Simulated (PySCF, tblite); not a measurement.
# N2H3−: changes of charge

Wanted: changes of charge for N2H3− (`[NH-]N`).

Programs: tblite 0.8.0 and PySCF 2.14.0, with routines of our own; each step states its level. All values are computed. Atoms count from 0.

## 1. The starting structure

5 atoms, charge -1, multiplicity 1; geometry from: start built from the parent or by distance geometry.

## 2. Geometry optimisation with GFN2-xTB

Job settings and geometry (Å):

```
{"job": {"kind": "relax", "xc": "GFN2-xTB", "basis": "xTB"}, "charge": -1, "multiplicity": 1}
N      0.806300    -0.437500     0.300900
N     -0.450900     0.012300    -0.197500
H      1.529300     0.115500    -0.198700
H     -0.651300     0.986000     0.106800
H     -1.216000    -0.670500    -0.045900
```

Started as:

```sh
$ OMP_NUM_THREADS=1 python redox_run.py task.json out
```

The driver reads the jobs from task.json and runs them one after another.

Standard output:

```text
step      E/eV     max force
  0    -201.45170    2.352
  1    -201.58516    1.414
  2    -201.65917    0.657
  3    -201.69105    0.833
  4    -201.70811    0.513
  5    -201.71443    0.218
  6    -201.71632    0.167
  7    -201.71938    0.175
  8    -201.72087    0.148
  9    -201.72157    0.070
 10    -201.72202    0.099
 11    -201.72265    0.113
 12    -201.72332    0.127
 13    -201.72394    0.116
 14    -201.72457    0.103
 15    -201.72550    0.156
 16    -201.72693    0.207
 17    -201.72850    0.182
 18    -201.72957    0.089
 19    -201.72989    0.044
 20    -201.72997    0.023
 21    -201.73002    0.029
 22    -201.73005    0.023
 23    -201.73006    0.006
```

Relaxation path:

```
step  energy from step 0 (eV)  largest force (eV/Å)
   0                   0.0000                2.3524
   1                  -0.1335                1.4141
   2                  -0.2075                0.6569
   3                  -0.2394                0.8333
   4                  -0.2564                0.5127
   5                  -0.2627                0.2184
   6                  -0.2646                0.1674
   7                  -0.2677                0.1750
   8                  -0.2692                0.1482
   9                  -0.2699                0.0701
  10                  -0.2703                0.0990
  11                  -0.2709                0.1130
  12                  -0.2716                0.1271
  13                  -0.2722                0.1161
  14                  -0.2729                0.1026
  15                  -0.2738                0.1561
  16                  -0.2752                0.2066
  17                  -0.2768                0.1815
  18                  -0.2779                0.0894
  19                  -0.2782                0.0437
  20                  -0.2783                0.0230
  21                  -0.2783                0.0287
  22                  -0.2784                0.0226
  23                  -0.2784                0.0064
```

Distances of close pairs at the start and the end, largest changes first:

```
 bond  before (Å)  after (Å)  change (Å)
N0–N1       1.425      1.481      +0.056
N0–H2       1.038      1.049      +0.011
N1–H4       1.037      1.028      -0.008
N1–H3       1.040      1.047      +0.007
```

The end geometry stands in the next job.

## 3. Harmonic vibrations with GFN2-xTB

Job settings and geometry (Å):

```
{"job": {"kind": "ir", "xc": "GFN2-xTB", "basis": "xTB"}, "charge": -1, "multiplicity": 1}
N      0.810763    -0.343600     0.401289
N     -0.428374     0.084407    -0.288315
H      1.554210    -0.036120    -0.271973
H     -0.796906     0.941104     0.186990
H     -1.122448    -0.640086    -0.062362
```

Standard output:

```text
mode    cm-1     km/mol
  1     164.9     49.24
  2     884.3     13.24
  3    1062.3     34.00
  4    1148.3      4.79
  5    1407.8      5.18
  6    1602.5     16.33
  7    2759.9    420.34
  8    2910.9    461.63
  9    3141.8    149.38
ZPE 90.215  H(298)-E 102.061  G(298)-E 30.203 kJ/mol  S 241.01 J/(mol K)
```

The strongest bands and the atoms that carry them (share of the mass-weighted mode):

```
cm⁻¹  km/mol                               atoms
 165    49.2           H2 60 %, H4 20 %, H3 14 %
 884    13.2                    N1 53 %, N0 36 %
1062    34.0  H4 60 %, N0 13 %, H2 11 %, H3 10 %
1408     5.2                             H2 74 %
1602    16.3                    H4 49 %, H3 44 %
2760   420.3                             H3 92 %
2911   461.6                             H2 92 %
3142   149.4                             H4 93 %
```

## 4. Relaxing the molecule at PBE0-D3(BJ)/ma-def2-SVP

Job settings and geometry (Å):

```
{"job": {"xc": "PBE0", "basis": "ma-def2-SVP", "d3": "d3bj", "grid": 1, "kind": "geom"}, "charge": -1, "multiplicity": 1}
N      0.810763    -0.343600     0.401289
N     -0.428374     0.084407    -0.288315
H      1.554210    -0.036120    -0.271973
H     -0.796906     0.941104     0.186990
H     -1.122448    -0.640086    -0.062362
```

Standard output:

```text
step   0  E = -111.00692810  max force = 0.011862
step   1  E = -111.00858655  max force = 0.005568
step   2  E = -111.00870143  max force = 0.002024
step   3  E = -111.00871489  max force = 0.000792
step   4  E = -111.00871823  max force = 0.000134
optimisation converged
```

Wall time 1.8 s (1 thread of Intel Xeon 6975P-C, shared host).

Relaxation path:

```
step  energy from step 0 (eV)  largest force component (eV/Å)
   0                   0.0000                          0.6100
   1                  -0.0451                          0.2863
   2                  -0.0483                          0.1041
   3                  -0.0486                          0.0407
   4                  -0.0487                          0.0069
```

Close pairs (by a distance rule), those that changed most:

```
 bond  before (Å)  after (Å)  change (Å)
N0–N1       1.481      1.457      -0.024
N0–H2       1.049      1.028      -0.021
N1–H3       1.047      1.026      -0.020
N1–H4       1.028      1.026      -0.002
```

The final coordinates are the input of the step that follows.

```
                         at the end point                  value
  point group (found at 0.08 Å tolerance)                     Cs
rotational constants (GHz, main isotopes)  191.3, 25.813, 25.770
```

## 5. Harmonic vibrations (N2H3−): PBE0-D3(BJ)/ma-def2-SVP

Job settings and geometry (Å):

```
{"job": {"xc": "PBE0", "basis": "ma-def2-SVP", "d3": "d3bj", "grid": 2, "kind": "hessian"}, "charge": -1, "multiplicity": 1}
N      0.836285    -0.230936     0.421135
N     -0.410228     0.120225    -0.246066
H      1.488111    -0.328809    -0.367331
H     -0.761720     1.002775     0.142435
H     -1.135033    -0.557799     0.015617
```

Standard output:

```text
coarse grid: 3984 points
cycle   1  E = -110.8985501772  dE =  2.071e-02  |g| = 5.780e-01  |ddm| = 2.114e+00
cycle   2  E = -110.5953862417  dE =  3.032e-01  |g| = 1.222e+00  |ddm| = 3.042e+00
cycle   3  E = -111.0015807014  dE = -4.062e-01  |g| = 5.443e-02  |ddm| = 2.367e+00
cycle   4  E = -111.0018227983  dE = -2.421e-04  |g| = 4.341e-02  |ddm| = 1.273e-01
cycle   5  E = -111.0021942307  dE = -3.714e-04  |g| = 1.186e-02  |ddm| = 7.346e-02
cycle   6  E = -111.0022247828  dE = -3.055e-05  |g| = 1.451e-03  |ddm| = 1.793e-02
cycle   7  E = -111.0022254348  dE = -6.520e-07  |g| = 2.313e-04  |ddm| = 7.042e-03
final grid: 38104 points
cycle   8  E = -111.0087145904  dE = -2.673e-06  |g| = 6.626e-03  |ddm| = 2.389e-02
cycle   9  E = -111.0086961344  dE =  1.846e-05  |g| = 1.095e-02  |ddm| = 2.209e-02
cycle  10  E = -111.0087252638  dE = -2.913e-05  |g| = 5.833e-04  |ddm| = 1.380e-02
cycle  11  E = -111.0087253292  dE = -6.533e-08  |g| = 1.783e-04  |ddm| = 7.195e-04
cycle  12  E = -111.0087253364  dE = -7.181e-09  |g| = 2.036e-05  |ddm| = 2.489e-04
cycle  13  E = -111.0087253365  dE = -1.375e-10  |g| = 2.517e-06  |ddm| = 8.945e-05
cycle  14  E = -111.0087253365  dE = -3.013e-12  |g| = 4.097e-07  |ddm| = 1.845e-05
converged SCF energy = -111.0087253365

mode    cm-1
  1     442.3
  2     855.8
  3    1011.9
  4    1209.2
  5    1377.3
  6    1626.7
  7    3356.2
  8    3363.0
  9    3385.7
ZPE 99.458  H(298)-E 110.415  G(298)-E 40.715 kJ/mol  S 233.78 J/(mol K)
```

Run time: 7.6 s. Hardware: 1 thread of Intel Xeon 6975P-C, shared host.

Zero-point energy 99.46 kJ/mol (xTB gave 90.22).

## 6. Single point (N2H3−): B3LYP-D3(BJ)/ma-def2-TZVP

Geometry: PBE0-D3(BJ)/ma-def2-SVP.

Job settings and geometry (Å):

```
{"job": {"kind": "sp", "xc": "B3LYP", "basis": "ma-def2-TZVP", "d3": "d3bj", "grid": 2}, "charge": -1, "multiplicity": 1}
N      0.836285    -0.230936     0.421135
N     -0.410228     0.120225    -0.246066
H      1.488111    -0.328809    -0.367331
H     -0.761720     1.002775     0.142435
H     -1.135033    -0.557799     0.015617
```

Standard output:

```text
coarse grid: 3984 points
cycle   1  E = -111.1502369520  dE =  5.455e-02  |g| = 6.501e-01  |ddm| = 1.599e+00
cycle   2  E = -109.4892767729  dE =  1.661e+00  |g| = 2.046e+00  |ddm| = 1.944e+01
cycle   3  E = -111.2602496748  dE = -1.771e+00  |g| = 2.490e-01  |ddm| = 1.913e+01
cycle   4  E = -111.2707326362  dE = -1.048e-02  |g| = 1.772e-01  |ddm| = 4.060e-01
cycle   5  E = -111.2770545204  dE = -6.322e-03  |g| = 4.612e-02  |ddm| = 5.813e-01
cycle   6  E = -111.2774688535  dE = -4.143e-04  |g| = 6.714e-03  |ddm| = 1.219e-01
cycle   7  E = -111.2774803748  dE = -1.152e-05  |g| = 1.817e-03  |ddm| = 4.849e-02
cycle   8  E = -111.2774811311  dE = -7.563e-07  |g| = 6.746e-04  |ddm| = 8.007e-03
final grid: 38104 points
cycle   9  E = -111.2723398966  dE = -1.431e-05  |g| = 4.301e-03  |ddm| = 2.473e-02
cycle  10  E = -111.2723307175  dE =  9.179e-06  |g| = 7.614e-03  |ddm| = 2.643e-02
cycle  11  E = -111.2723436928  dE = -1.298e-05  |g| = 6.810e-04  |ddm| = 1.759e-02
cycle  12  E = -111.2723437674  dE = -7.457e-08  |g| = 3.887e-04  |ddm| = 1.269e-03
cycle  13  E = -111.2723437984  dE = -3.100e-08  |g| = 3.959e-05  |ddm| = 6.177e-04
cycle  14  E = -111.2723437988  dE = -3.805e-10  |g| = 7.504e-06  |ddm| = 1.352e-04
converged SCF energy = -111.2723437988
```

Wall time 0.73 s (1 thread of Intel Xeon 6975P-C, shared host).

## 7. Single point (N₂H₃ radical): B3LYP-D3(BJ)/ma-def2-TZVP

Geometry: PBE0-D3(BJ)/ma-def2-SVP, that of another charge or spin state.

Job settings and geometry (Å):

```
{"job": {"kind": "sp", "xc": "B3LYP", "basis": "ma-def2-TZVP", "d3": "d3bj", "grid": 2}, "charge": 0, "multiplicity": 2}
N      0.836285    -0.230936     0.421135
N     -0.410228     0.120225    -0.246066
H      1.488111    -0.328809    -0.367331
H     -0.761720     1.002775     0.142435
H     -1.135033    -0.557799     0.015617
```

Standard output:

```text
final grid: 38104 points
cycle   1  E = -111.1040342663  dE =  5.723e-02  |g| = 5.943e-01  |ddm| = 1.234e+00
cycle   2  E = -110.9297138152  dE =  1.743e-01  |g| = 8.093e-01  |ddm| = 1.293e+00
cycle   3  E = -111.2508679252  dE = -3.212e-01  |g| = 6.117e-02  |ddm| = 9.636e-01
cycle   4  E = -111.2514033186  dE = -5.354e-04  |g| = 5.129e-02  |ddm| = 9.129e-02
cycle   5  E = -111.2524675094  dE = -1.064e-03  |g| = 4.044e-03  |ddm| = 4.518e-02
cycle   6  E = -111.2524790805  dE = -1.157e-05  |g| = 1.230e-03  |ddm| = 5.930e-03
cycle   7  E = -111.2524810019  dE = -1.921e-06  |g| = 4.445e-04  |ddm| = 3.333e-03
cycle   8  E = -111.2524816883  dE = -6.865e-07  |g| = 2.314e-04  |ddm| = 1.693e-03
cycle   9  E = -111.2524820539  dE = -3.656e-07  |g| = 1.160e-04  |ddm| = 1.584e-03
cycle  10  E = -111.2524821606  dE = -1.067e-07  |g| = 4.327e-05  |ddm| = 1.050e-03
cycle  11  E = -111.2524821729  dE = -1.233e-08  |g| = 8.547e-06  |ddm| = 4.167e-04
cycle  12  E = -111.2524821732  dE = -3.104e-10  |g| = 2.306e-06  |ddm| = 7.188e-05
converged SCF energy = -111.2524821732
```

It took 1.5 s on 1 thread of Intel Xeon 6975P-C, shared host.

## 8. Optimising the geometry with GFN2-xTB

This step treats N2H3 radical, labelled `[NH]N` (the label fixes atoms and charge, not where charge and spin sit).

Job settings and geometry (Å):

```
{"job": {"kind": "relax", "xc": "GFN2-xTB", "basis": "xTB"}, "charge": 0, "multiplicity": 2}
N      0.852500    -0.237100     0.415900
N     -0.421000     0.128900    -0.269100
H      1.505600    -0.336400    -0.364100
H     -0.764200     1.017400     0.121800
H     -1.138300    -0.561600     0.027000
```

Standard output:

```text
step      E/eV     max force
  0    -196.55561    3.257
  1    -196.73628    1.452
  2    -196.77696    0.745
  3    -196.78454    0.300
  4    -196.79015    0.216
  5    -196.79456    0.178
  6    -196.79567    0.166
  7    -196.79989    0.452
  8    -196.68306    5.511
  9    -196.80600    0.867
 10    -196.81508    1.310
 11    -196.78999    0.317
 12    -196.76514    1.527
 13    -196.80101    0.655
 14    -196.85315    3.252
 15    -196.88334    2.730
 16    -196.84370    5.865
 17    -196.93260    3.401
 18    -196.96059    2.918
 19    -196.99133    2.837
 20    -197.18116    1.403
 21    -197.25451    0.964
 22    -197.34091    0.964
 23    -197.49905    0.817
 24    -197.42329    2.715
 25    -197.52432    0.728
 26    -197.53301    0.424
 27    -197.53807    0.287
 28    -197.54169    0.262
 29    -197.54503    0.214
 30    -197.54674    0.121
 31    -197.54773    0.118
 32    -197.54851    0.106
 33    -197.54911    0.083
 34    -197.54934    0.032
 35    -197.54937    0.009
```

Along the way: (not every step is listed) (the energy doesn't fall at every step)

```
step  energy from step 0 (eV)  largest force (eV/Å)
   0                   0.0000                3.2567
   1                  -0.1807                1.4516
   2                  -0.2214                0.7448
   3                  -0.2289                0.3002
   4                  -0.2345                0.2160
   5                  -0.2389                0.1782
   6                  -0.2401                0.1662
   7                  -0.2443                0.4520
   8                  -0.1275                5.5108
  10                  -0.2595                1.3098
  12                  -0.2095                1.5265
  14                  -0.2975                3.2525
  16                  -0.2881                5.8653
  18                  -0.4050                2.9185
  20                  -0.6256                1.4026
  22                  -0.7853                0.9643
  24                  -0.8677                2.7148
  26                  -0.9774                0.4238
  28                  -0.9861                0.2617
  30                  -0.9911                0.1214
  31                  -0.9921                0.1183
  32                  -0.9929                0.1057
  33                  -0.9935                0.0828
  34                  -0.9937                0.0318
  35                  -0.9938                0.0095
```

Close pairs (by a distance rule), those that changed most:

```
 bond  before (Å)  after (Å)  change (Å)
N0–N1       1.492      1.335      -0.157
N1–H4       1.039      1.011      -0.028
N1–H3       1.030      1.017      -0.013
N0–H2       1.022      1.020      -0.002
```

The final coordinates are the input of the step that follows.

## 9. Harmonic vibrations with GFN2-xTB

Job settings and geometry (Å):

```
{"job": {"kind": "ir", "xc": "GFN2-xTB", "basis": "xTB"}, "charge": 0, "multiplicity": 2}
N      0.671620    -0.632677    -0.198194
N     -0.403585     0.055738     0.190774
H      1.490513    -0.025027    -0.197242
H     -0.458889     1.065970     0.088306
H     -1.265000    -0.452842     0.047775
```

Standard output:

```text
mode    cm-1     km/mol
  1     550.7     64.90
  2     647.3    197.08
  3    1037.5     31.11
  4    1338.4      4.33
  5    1370.4     25.07
  6    1469.9      5.63
  7    3264.7     23.81
  8    3316.2     29.90
  9    3425.2      0.57
ZPE 98.216  H(298)-E 109.130  G(298)-E 38.232 kJ/mol  S 237.79 J/(mol K)
```

The strongest bands and the atoms that carry them (share of the mass-weighted mode):

```
cm⁻¹  km/mol                               atoms
 551    64.9           H3 53 %, H2 17 %, N1 16 %
 647   197.1                    H4 48 %, H2 42 %
1038    31.1           H4 35 %, H3 30 %, H2 27 %
1338     4.3                    N0 51 %, N1 39 %
1370    25.1  H2 59 %, H3 13 %, N1 12 %, N0 11 %
1470     5.6           H4 48 %, H3 37 %, N1 11 %
3265    23.8                             H3 89 %
3316    29.9                             H2 88 %
```

## 10. Relaxing the molecule at PBE0-D3(BJ)/ma-def2-SVP

This step treats N2H3 radical, labelled `[NH]N` (the label fixes atoms and charge, not where charge and spin sit).

Job settings and geometry (Å):

```
{"job": {"xc": "PBE0", "basis": "ma-def2-SVP", "d3": "d3bj", "grid": 1, "kind": "geom"}, "charge": 0, "multiplicity": 2}
N      0.671620    -0.632677    -0.198194
N     -0.403585     0.055738     0.190774
H      1.490513    -0.025027    -0.197242
H     -0.458889     1.065970     0.088306
H     -1.265000    -0.452842     0.047775
```

Standard output:

```text
step   0  E = -111.02945148  max force = 0.009880
step   1  E = -111.02742130  max force = 0.013261
step   2  E = -111.02926596  max force = 0.004324
step   3  E = -111.02983268  max force = 0.001257
step   4  E = -111.02987737  max force = 0.000972
step   5  E = -111.02993875  max force = 0.000922
step   6  E = -111.02977191  max force = 0.004339
step   7  E = -111.02997411  max force = 0.001533
step   8  E = -111.02999930  max force = 0.000574
step   9  E = -111.03000319  max force = 0.000156
optimisation converged
```

It took 5.3 s on 1 thread of Intel Xeon 6975P-C, shared host.

Relaxation path: (the energy doesn't fall at every step)

```
step  energy from step 0 (eV)  largest force component (eV/Å)
   0                   0.0000                          0.5081
   1                   0.0552                          0.6819
   2                   0.0050                          0.2223
   3                  -0.0104                          0.0646
   4                  -0.0116                          0.0500
   5                  -0.0133                          0.0474
   6                  -0.0087                          0.2231
   7                  -0.0142                          0.0788
   8                  -0.0149                          0.0295
   9                  -0.0150                          0.0080
```

Close pairs (by a distance rule), those that changed most:

```
 bond  before (Å)  after (Å)  change (Å)
N0–H2       1.020      1.025      +0.005
N1–H4       1.011      1.013      +0.003
N0–N1       1.335      1.332      -0.003
N1–H3       1.017      1.018      +0.001
```

The end geometry stands in the next job.

```
                         at the end point                  value
  point group (found at 0.08 Å tolerance)                     C1
rotational constants (GHz, main isotopes)  207.6, 31.270, 27.408
                        dipole moment (D)                   2.85
                                     ⟨S²⟩                  0.754
```

## 11. Harmonic vibrations (N₂H₃ radical, [NH]N): PBE0-D3(BJ)/ma-def2-SVP

Job settings and geometry (Å):

```
{"job": {"xc": "PBE0", "basis": "ma-def2-SVP", "d3": "d3bj", "grid": 2, "kind": "hessian"}, "charge": 0, "multiplicity": 2}
N      0.466943    -0.660001     0.503611
N     -0.393463     0.104625    -0.166088
H      1.231119    -0.046410     0.804391
H     -0.131454     1.000448    -0.571336
H     -1.138845    -0.390947    -0.641373
```

Standard output:

```text
coarse grid: 3984 points
cycle   1  E = -111.0011510842  dE =  9.268e-02  |g| = 1.905e-01  |ddm| = 1.533e+00
cycle   2  E = -110.9956319083  dE =  5.519e-03  |g| = 2.468e-01  |ddm| = 5.430e-01
cycle   3  E = -111.0227960490  dE = -2.716e-02  |g| = 3.625e-02  |ddm| = 2.715e-01
cycle   4  E = -111.0234219289  dE = -6.259e-04  |g| = 1.932e-02  |ddm| = 4.479e-02
cycle   5  E = -111.0235962799  dE = -1.744e-04  |g| = 6.667e-03  |ddm| = 1.947e-02
cycle   6  E = -111.0236360041  dE = -3.972e-05  |g| = 1.794e-03  |ddm| = 1.175e-02
cycle   7  E = -111.0236397140  dE = -3.710e-06  |g| = 4.789e-04  |ddm| = 3.889e-03
final grid: 38104 points
cycle   8  E = -111.0299982305  dE = -7.286e-06  |g| = 3.701e-03  |ddm| = 8.417e-03
cycle   9  E = -111.0299952734  dE =  2.957e-06  |g| = 4.586e-03  |ddm| = 7.522e-03
cycle  10  E = -111.0300045815  dE = -9.308e-06  |g| = 3.451e-04  |ddm| = 3.895e-03
cycle  11  E = -111.0300046302  dE = -4.871e-08  |g| = 1.444e-04  |ddm| = 3.846e-04
cycle  12  E = -111.0300046403  dE = -1.015e-08  |g| = 2.681e-05  |ddm| = 1.424e-04
cycle  13  E = -111.0300046416  dE = -1.271e-09  |g| = 8.034e-06  |ddm| = 8.063e-05
cycle  14  E = -111.0300046417  dE = -1.075e-10  |g| = 1.433e-06  |ddm| = 2.529e-05
cycle  15  E = -111.0300046417  dE = -2.672e-12  |g| = 4.289e-07  |ddm| = 3.488e-06
converged SCF energy = -111.0300046417

mode    cm-1
  1     413.3
  2     694.3
  3    1126.4
  4    1322.9
  5    1462.1
  6    1651.1
  7    3497.0
  8    3543.6
  9    3696.4
ZPE 104.117  H(298)-E 115.222  G(298)-E 43.984 kJ/mol  S 238.93 J/(mol K)
```

It took 14 s on 1 thread of Intel Xeon 6975P-C, shared host.

Zero-point energy 104.12 kJ/mol (xTB gave 98.22).

(Continued in part 2 of 3.)
